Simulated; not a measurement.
Spectroscopic constants of O$_{2}$, multiplicity 3 (the spin of the measured ground state).

```csv
level,bond energy D_e (eV),minus measured
PBE/def2-TZVPP,6.246,1.031
r2SCAN/def2-TZVPP,5.630,0.415
B97M-V/def2-TZVPP,5.309,0.094
B3LYP/def2-TZVPP,5.366,0.151
PBE0/def2-TZVPP,5.399,0.184
wB97X-V/def2-TZVPP,5.489,0.274
wB97M-V/def2-TZVPP,5.342,0.127
B2PLYP/def2-TZVPP,5.306,0.091
CCSD/aug-cc-pVTZ,4.653,-0.562
CCSD/def2-TZVPP,4.614,-0.601
CCSD/aug-cc-pVQZ,4.775,-0.440
CCSD/def2-QZVPP,4.734,-0.481
CCSD(T)/aug-cc-pVTZ,4.983,-0.232
CCSD(T)/def2-TZVPP,4.936,-0.279
```

Measured: 5.215 eV (measured D0 [from 0 K enthalpies of formation in NIST CCCBDB] plus the zero-point energy at CCSD(T)/CBS(aug-cc-pVTZ, aug-cc-pVQZ); spin–orbit terms not removed).

The rows run from 4.614 (CCSD/def2-TZVPP) to 6.246 eV (PBE/def2-TZVPP). The 8 functionals in def2-TZVPP without D3 or D4 span 0.940, from B2PLYP to PBE.

D_e counts from the fitted minimum to each atom's lowest state at the same level, without counterpoise.

Cores are frozen in the correlated methods.

Programs: an electronic-structure code with Gaussian orbitals. Values without a source in brackets are computed.
